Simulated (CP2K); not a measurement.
# PO (SMILES O=[P]): PM3, part 2 of 2

CP2K 2026.2.

## (3) The quartet

calc.inp

```
&GLOBAL
 PROJECT_NAME calc
 RUN_TYPE ENERGY
 PRINT_LEVEL MEDIUM
&END

&FORCE_EVAL
 METHOD QS
 &DFT
  CHARGE 0
  MULTIPLICITY 4
  UKS T
  &QS
   METHOD PM3
   EPS_DEFAULT 1.0E-10
   &SE
    &COULOMB
     CUTOFF [angstrom] 50
     RC_RANGE [angstrom] 0
    &END
    &EXCHANGE
     CUTOFF [angstrom] 50
     RC_RANGE [angstrom] 0
    &END
   &END
  &END
  &POISSON
   PERIODIC NONE
   POISSON_SOLVER ANALYTIC
  &END
  &SCF
   SCF_GUESS ATOMIC
   EPS_SCF 1.0E-06
   MAX_SCF 100
   ADDED_MOS 2
   &DIAGONALIZATION
    ALGORITHM STANDARD
   &END
   &MIXING
    METHOD DIRECT_P_MIXING
    ALPHA 0.4
   &END
  &END
  &PRINT
   &MOMENTS
    PERIODIC F
    REFERENCE COM
    MAX_MOMENT 1
   &END
   &MO ON
    ENERGIES T
    OCCUPATION_NUMBERS T
    NDIGITS 6
    &EACH
     QS_SCF 0
    &END
    ADD_LAST NUMERIC
   &END
   &HIRSHFELD OFF
   &END
  &END
 &END
 &SUBSYS
  &CELL
   ABC [angstrom] 12 12 13.5
   PERIODIC NONE
  &END
  &COORD
   O      6.000000     6.000000     6.013005
   P      6.000000     6.000000     7.486995
  &END
 &END
&END
```

On the command line:

```console
$ OMP_NUM_THREADS=1 cp2k.psmp -i calc.inp > calc.out 2>&1
```

The program printed:

```text
CP2K| version string:                                       CP2K version 2026.2
 CP2K| Input file name                                                  calc.inp

 GLOBAL| Basis set file name                                           BASIS_SET
 GLOBAL| Potential file name                                           POTENTIAL
 GLOBAL| Coordinate file name                                      __STD_INPUT__
 GLOBAL| Method name                                                        CP2K
 GLOBAL| Project name                                                       calc
 GLOBAL| Run type                                                         ENERGY
 GLOBAL| FFT library                                                       FFTW3
 GLOBAL| Diagonalization library                                       ScaLAPACK
 GLOBAL| Global print level                                               MEDIUM
 GLOBAL| Total number of message passing processes                             1
 GLOBAL| Number of threads for this process                                    1
 GLOBAL| CPU model name                                                  UNKNOWN

 CELL| Volume [angstrom^3]:                                          1944.000000
 CELL| Vector a [angstrom]:      12.000     0.000     0.000   |a| =    12.000000
 CELL| Vector b [angstrom]:       0.000    12.000     0.000   |b| =    12.000000
 CELL| Vector c [angstrom]:       0.000     0.000    13.500   |c| =    13.500000
 CELL| Angle (b,c), alpha [degree]:                                    90.000000
 CELL| Angle (a,c), beta  [degree]:                                    90.000000
 CELL| Angle (a,b), gamma [degree]:                                    90.000000
 CELL| Numerically orthorhombic:                                             YES
 CELL| Periodicity                                                          NONE

 GENERATE|  Preliminary Number of Bonds generated:                             0
 GENERATE|  Achieved consistency in connectivity generation.

                                   2008 - 2015

 SEMIEMPIRICAL|                             Coulomb Integral cutoff/taper values
 SEMIEMPIRICAL| Cutoff [a.u.]                                             94.486
 SEMIEMPIRICAL| Taper  [a.u.]                                             94.486
 SEMIEMPIRICAL| Range  [a.u.]                                              0.000

 SEMIEMPIRICAL|                            Exchange Integral cutoff/taper values
 SEMIEMPIRICAL| Cutoff [a.u.]                                             94.486
 SEMIEMPIRICAL| Taper  [a.u.]                                             94.486
 SEMIEMPIRICAL| Range  [a.u.]                                              0.000

 *** WARNING in qs_environment.F:2210 :: More added MOs requested than     ***
 *** available. The full set of unoccupied MOs will be used. Use           ***
 *** 'ADDED_MOS -1' to always use all available MOs and to get rid of this ***
 *** warning.                                                              ***

 ATOMIC KIND INFORMATION

  1. Atomic kind: O                                     Number of atoms:       1

     Orbital Basis Set                                             Oxygen_STO-6G

       Number of orbital shell sets:                                           2
       Number of orbital shells:                                               2
       Number of primitive Cartesian functions:                               12
       Number of Cartesian basis functions:                                    4
       Number of spherical basis functions:                                    4
       Norm type:                                                              2

     AE Potential information for                                         Oxygen
       Gaussian exponent of the core charge distribution:               3.753049
       Electronic configuration (s p d ...):                       2   4   0   0

  2. Atomic kind: P                                     Number of atoms:       1

     Orbital Basis Set                                         Phosphorus_STO-6G

       Number of orbital shell sets:                                           2
       Number of orbital shells:                                               2
       Number of primitive Cartesian functions:                               12
       Number of Cartesian basis functions:                                    4
       Number of spherical basis functions:                                    4
       Norm type:                                                              2

     AE Potential information for                                     Phosphorus
       Gaussian exponent of the core charge distribution:               1.779993
       Electronic configuration (s p d ...):                       2   3   0   0

 MOLECULE KIND INFORMATION

 All atoms are their own molecule, skipping detailed information

 TOTAL NUMBERS AND MAXIMUM NUMBERS

  Total number of            - Atomic kinds:                                   2
                             - Atoms:                                          2
                             - Shell sets:                                     4
                             - Shells:                                         4
                             - Primitive Cartesian functions:                 24
                             - Cartesian basis functions:                      8
                             - Spherical basis functions:                      8

  Maximum angular momentum of the orbital basis functions:                     1

 MODULE QUICKSTEP: ATOMIC COORDINATES IN ANGSTROM

   Atom Kind Element         X             Y             Z       Z(eff)     Mass
      1    1 O     8      6.000000      6.000000      6.013005   6.0000  15.9994
      2    2 P    15      6.000000      6.000000      7.486995   5.0000  30.9738

 SCF PARAMETERS         Density guess:                                    ATOMIC
                        --------------------------------------------------------
                        max_scf:                                             100
                        max_scf_history:                                       0
                        max_diis:                                              4
                        --------------------------------------------------------
                        eps_scf:                                        1.00E-06
                        eps_scf_history:                                0.00E+00
                        eps_diis:                                       1.00E-01
                        eps_eigval:                                     1.00E-05
                        --------------------------------------------------------
                        level_shift [a.u.]:                             0.000000
                        added MOs                                         1    2
                        --------------------------------------------------------
                        Mixing method:                           DIRECT_P_MIXING
                        --------------------------------------------------------
                        No outer SCF

 PW_GRID| Information for grid number                                          1
 PW_GRID| Cutoff [a.u.]                                                      1.0
 PW_GRID| spherical cutoff:                                                   NO
 PW_GRID|   Bounds   1             -6       5                Points:          12
 PW_GRID|   Bounds   2             -6       5                Points:          12
 PW_GRID|   Bounds   3             -6       5                Points:          12
 PW_GRID| Volume element (a.u.^3)   7.592         Volume (a.u.^3)     13118.7624
 PW_GRID| Grid span                                                    FULLSPACE

 POISSON| Solver                                                        ANALYTIC
 POISSON| Periodicity                                                       NONE

 Extrapolation method: initial_guess

 Spin 1

 Number of electrons:                                                          7
 Number of occupied orbitals:                                                  7
 Number of molecular orbitals:                                                 8

 Spin 2

 Number of electrons:                                                          4
 Number of occupied orbitals:                                                  4
 Number of molecular orbitals:                                                 6

 Number of orbital functions:                                                  8
 Number of independent orbital functions:                                      8

 SCF WAVEFUNCTION OPTIMIZATION

  Step     Update method      Time    Convergence         Total energy    Change
  ------------------------------------------------------------------------------
     1 P_Mix/Diag. 0.40E+00    0.0     0.57922246       -13.4249164358 -1.34E+01
     2 P_Mix/Diag. 0.40E+00    0.0     0.35946393       -13.9823127813 -5.57E-01
     3 P_Mix/Diag. 0.40E+00    0.0     0.21909908       -14.3836823034 -4.01E-01
     4 P_Mix/Diag. 0.40E+00    0.0     0.13204866       -14.6501970993 -2.67E-01
     5 P_Mix/Diag. 0.40E+00    0.0     0.07870999       -14.8198977873 -1.70E-01
     6 DIIS/Diag.  0.32E-02    0.0     0.05671863       -14.9254634971 -1.06E-01
     7 DIIS/Diag.  0.61E-03    0.0     0.00230886       -15.0899595735 -1.64E-01
     8 DIIS/Diag.  0.85E-03    0.0     0.02363419       -15.0899558389  3.73E-06
     9 DIIS/Diag.  0.86E-02    0.0     0.02496175       -15.0893739498  5.82E-04
    10 DIIS/Diag.  0.46E-03    0.0     0.00130996       -15.0899600714 -5.86E-04
    11 DIIS/Diag.  0.38E-04    0.0     0.00005213       -15.0899627223 -2.65E-06
    12 DIIS/Diag.  0.91E-05    0.0     0.00001494       -15.0899627269 -4.61E-09
    13 DIIS/Diag.  0.12E-05    0.0     0.00000302       -15.0899627273 -3.95E-10
    14 DIIS/Diag.  0.63E-06    0.0     0.00000069       -15.0899627273 -1.21E-11

  *** SCF run converged in    14 steps ***

  Core-core repulsion energy [eV]:                            222.24505635173060
  Core Hamiltonian energy [eV]:                              -658.19501001964863
  Two-electron integral energy [eV]:                           50.66237102891179
  Electronic energy [eV]:                                    -632.86382450519272

  Total energy [eV]:                                         -410.61876815346221

  Atomic reference energy [eV]:                               413.16112807749829
  Heat of formation [kcal/mol]:                                58.62821727923905

 MO| ALPHA EIGENVALUES AND OCCUPATION NUMBERS
 MO|
 MO|  Index      Eigenvalue [a.u.]        Eigenvalue [eV]             Occupation
 MO|      1              -1.306667             -35.556221               1.000000
 MO|      2              -0.810506             -22.054980               1.000000
 MO|      3              -0.545047             -14.831479               1.000000
 MO|      4              -0.545047             -14.831479               1.000000
 MO|      5              -0.491088             -13.363190               1.000000
 MO|      6              -0.285813              -7.777369               1.000000
 MO|      7              -0.285813              -7.777369               1.000000
 MO|      8               0.057486               1.564274               0.000000
 MO| Sum:                                                               7.000000
 MO| E(Fermi):           -0.285813 a.u.         -7.777369 eV
 MO| Band gap:            0.343299 a.u.          9.341643 eV

 MO| BETA EIGENVALUES AND OCCUPATION NUMBERS
 MO|
 MO|  Index      Eigenvalue [a.u.]        Eigenvalue [eV]             Occupation
 MO|      1              -1.279375             -34.813573               1.000000
 MO|      2              -0.674545             -18.355311               1.000000
 MO|      3              -0.476745             -12.972887               1.000000
 MO|      4              -0.476745             -12.972887               1.000000
 MO|      5              -0.158434              -4.311209               0.000000
 MO|      6              -0.015130              -0.411718               0.000000
 MO| Sum:                                                               4.000000
 MO| E(Fermi):           -0.476745 a.u.        -12.972887 eV
 MO| Band gap:            0.318311 a.u.          8.661679 eV

 POPULATION ANALYSIS

 # Atom  Element  Kind  Atomic population (alpha,beta)   Net charge  Spin moment
      1     O        1           3.696289     2.620191    -0.316480     1.076097
      2     P        2           3.303711     1.379809     0.316480     1.923903
 # Total charge and spin         7.000000     4.000000     0.000000

 SE_DIPOLE| Dipole type                                             non-periodic
 SE_DIPOLE| Moment [a.u.]           0.00000000      -0.00000000      -0.71678358
 SE_DIPOLE| Moment [Debye]          0.00000000      -0.00000000      -1.82188197
 SE_DIPOLE| Derivative [a.u.]       0.00000000       0.00000000       0.00000000

 ENERGY| Total FORCE_EVAL ( QS ) energy [hartree]            -15.089962727291724

 MEMORY| Estimated peak process memory [MiB]                                 138

 -------------------------------------------------------------------------------
 ----                             MULTIGRID INFO                            ----
 -------------------------------------------------------------------------------
 total grid count     :           600              cutoff [a.u.]            1.00

 -------------------------------------------------------------------------------
 -                                                                             -
 -                                T I M I N G                                  -
 -                                                                             -
 -------------------------------------------------------------------------------
 SUBROUTINE                       CALLS  ASD         SELF TIME        TOTAL TIME
                                MAXIMUM       AVERAGE  MAXIMUM  AVERAGE  MAXIMUM
 CP2K                                 1  1.0    0.003    0.003    0.036    0.036
 qs_energies                          1  2.0    0.000    0.000    0.029    0.029
 scf_env_do_scf                       1  3.0    0.000    0.000    0.028    0.028
 scf_env_do_scf_inner_loop           14  4.0    0.001    0.001    0.028    0.028
 qs_scf_new_mos                      14  5.0    0.000    0.000    0.021    0.021
 calculate_dm_sparse                 28  6.0    0.000    0.000    0.014    0.014
 cp_dbcsr_plus_fm_fm_t               28  7.0    0.000    0.000    0.014    0.014
 dbcsr_multiply_generic              28  8.0    0.001    0.001    0.011    0.011
 make_m2s                            56  9.0    0.000    0.000    0.006    0.006
 qs_ks_update_qs_env                 14  5.0    0.000    0.000    0.005    0.005
 rebuild_ks_matrix                   14  6.0    0.000    0.000    0.005    0.005
 build_se_fock_matrix                14  7.0    0.000    0.000    0.005    0.005
 build_fock_matrix_coulomb           14  8.0    0.000    0.000    0.004    0.004
 dbcsr_finalize                     495 10.2    0.001    0.001    0.004    0.004
 qs_init_subsys                       1  2.0    0.001    0.001    0.003    0.003
 -------------------------------------------------------------------------------

 -------------------------------------------------------------------------------
```

It took 0.28 s on 1 thread of Arm Neoverse V1, shared host.

## (4) What came out

This closing draws on all 2 parts.

Level: PM3.

| quantity | value |
| --- | --- |
| doublet: total energy | -15.21499 Eh |
| doublet: dipole moment | 2.04 D |
| doublet: HOMO energy (highest over α and β) | -7.54 eV |
| doublet: LUMO energy (lowest over α and β) | -1.14 eV |
| doublet: heat of formation | -19.8 kcal/mol |
| quartet: total energy | -15.08996 Eh |
| quartet: dipole moment | 1.82 D |
| quartet: HOMO energy (highest over α and β) | -7.78 eV |
| quartet: LUMO energy (lowest over α and β) | -4.31 eV |
| quartet: heat of formation | 58.6 kcal/mol |
| vertical energy of the quartet above the doublet | 3.402 eV |

At this shape the quartet lies 3.40 eV (328 kJ/mol) above the doublet.
